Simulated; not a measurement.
C$_{3}$H$_{3}$F$_{2}$N (`NC=C=C(F)F`), relaxed with RKS PBE-D4/def2-SVP from a rough embedded geometry. The force threshold is 0.03 eV/Å; the program also tests the step.

Total charge 0; spin multiplicity 1.

Start:

```xyz
9

N    -1.257    0.680    1.030
C    -0.820   -0.275    0.150
C     0.418   -0.317   -0.302
C     1.570   -0.477   -0.794
F     2.047   -1.565   -1.316
F     2.422    0.653   -0.732
H    -2.201    0.879    1.017
H    -0.620    1.492    0.984
H    -1.559   -1.070   -0.038
```

Problem. By how much does the energy fall, and how many steps does the optimiser take? (An estimate is asked.)

Solution. Computed: 47.99 kcal/mol, in 11 steps, 1 of them rejected.

Problem. Which bonds change most? (Estimate.)

Solution. Computed: C4–F6 from 1.417 to 1.342 Å; N1–H7 from 0.965 to 1.019 Å; C3–C4 from 1.263 to 1.308 Å; C4–F5 from 1.298 to 1.342 Å.

Problem. Give the relaxed structure. (Best estimate.)

Solution. The calculation gave: 
```xyz
9

N    -1.298    0.556    1.129
C    -0.857   -0.120    0.016
C     0.402   -0.257   -0.403
C     1.625   -0.445   -0.824
F     2.454   -1.424   -0.431
F     2.273    0.308   -1.725
H    -2.280    0.827    1.171
H    -0.645    1.175    1.610
H    -1.673   -0.620   -0.543
```
